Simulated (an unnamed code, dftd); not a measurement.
System: C3H2N, charge 0, doublet. C3H2N (SMILES N#C[C]=C, doublet).
B3LYP-D3(BJ)/def2-TZVP minimum from the unnamed code:
```xyz
6

C     -0.1282    -1.7986    -0.0228
C      0.1404    -0.5266    -0.0139
C      0.0407     0.8046     0.0109
H     -1.1530    -2.1666     0.0132
H      0.6558    -2.5497    -0.0664
N      0.0257     1.9771     0.0297
```
Charge 0, spin multiplicity 2.

Wanted: enthalpy of formation at 298 K (by atomisation, with harmonic B3LYP-D3(BJ) thermal terms and the atoms' measured values of the G2/97 table; no spin-orbit terms), in kJ/mol. Open shells are spin-unrestricted; no spin-orbit coupling. Cores are frozen in correlated methods. Rows without X2C or -DK are non-relativistic. CBS(X,Y): correlation extrapolated as X^-3, Hartree-Fock from the larger set. A bracket is a step between two methods taken in the basis named. Functionals run without relativity, which enters their misses. Double hybrids freeze cores in their MP2 part. 'core' is core correlation in cc-pwCVTZ, 'X2C' scalar relativity in cc-pVTZ-DK, both at CCSD(T). For partners of very few electrons the exact lower level stands in for a higher one. The UHF reference of C3H2N (C=[C]C#N, doublet) is spin-contaminated (<S^2> up to 0.63 over the pure value in the sets run).

| level | program | enthalpy of formation at 298 K (kJ/mol) | difference against the last row |
|---|---|---|---|
| PBE-D4/def2-TZVPD | unnamed code + dftd4 | 249.0 | -165.7 |
| wB97X-V/def2-TZVPD | unnamed code | 419.7 | 5.0 |
| B2PLYP-D3(BJ)/def2-TZVPD | unnamed code + dftd3 | 417.3 | 2.6 |
| B2PLYP-D4/def2-TZVPD | unnamed code + dftd4 | 418.7 | 4.0 |
| MP2/cc-pVDZ | unnamed code | 682.4 | 267.7 |
| MP2/cc-pVQZ | unnamed code | 484.6 | 69.9 |
| CCSD/CBS(cc-pVTZ,cc-pVQZ) | unnamed code | 513.5 | 98.8 |
| CCSDT(Q)/cc-pVDZ | unnamed code | 665.3 | 250.6 |
| CCSD(T)/CBS(cc-pVTZ,cc-pVQZ) + [CCSDT(Q) - CCSD(T)]/cc-pVDZ + core + X2C | unnamed code | 414.7 | 0.0 |
